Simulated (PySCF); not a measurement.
## Partners of K+

Gas-phase complexes of K+ (charge +1), each in one structure from a short search with a few starts, optimised by PBE0-D3(BJ)/def2-SVPD; other ways of binding may lie lower. Energies in kcal/mol, PBE0-D3(BJ)/def2-TZVPD, counterpoise-corrected (PySCF): interaction is complex less parts frozen as they stand in it, binding adds what it costs to deform them. Contacts are written partner···K+; electrostatic, Pauli and orbital are terms of the uncorrected same energy, whose rest is dispersion or correlation.

Frequency runs check all these structures; these show no clear imaginary mode.

Order these partners of K+ by binding energy, strongest first: hydrosulfide, ammonia, fluoride, cyanate, acetylene, formate, dichloromethane, water, acetonitrile.

fluoride (-137.1), formate (-127.2), hydrosulfide (-115.3), cyanate (-114.9), acetonitrile (-25.2), ammonia (-20.0), water (-17.6), dichloromethane (-14.2), acetylene (-9.8).
```csv
partner,contact,distance (Å),binding,interaction,electrostatic,Pauli,orbital
fluoride,F···K,2.22,-137.1,-137.1,-164.6,44.0,-16.5
formate,O···K,2.53,-127.2,-128.0,-145.0,33.0,-15.6
hydrosulfide,S···K,2.85,-115.3,-115.3,-132.8,33.4,-15.3
cyanate,N···K,2.41,-114.9,-115.5,-129.2,29.3,-15.6
acetonitrile,N···K,2.65,-25.2,-25.2,-25.9,9.0,-7.8
ammonia,N···K,2.76,-20.0,-20.1,-22.7,9.0,-5.9
water,O···K,2.61,-17.6,-17.6,-19.0,6.8,-5.0
dichloromethane,Cl···K,3.18,-14.2,-14.3,-10.3,5.8,-8.6
acetylene,C···K,3.14,-9.8,-10.2,-8.5,4.4,-5.4
```

Run times: 18 timed runs behind this (inputs of 2 to 7 atoms) took 1.5 s to 4.1 min of wall time each (median 16 s), on one thread of various Arm Neoverse and Intel Xeon processors. The hosts were shared, so the times are rough.
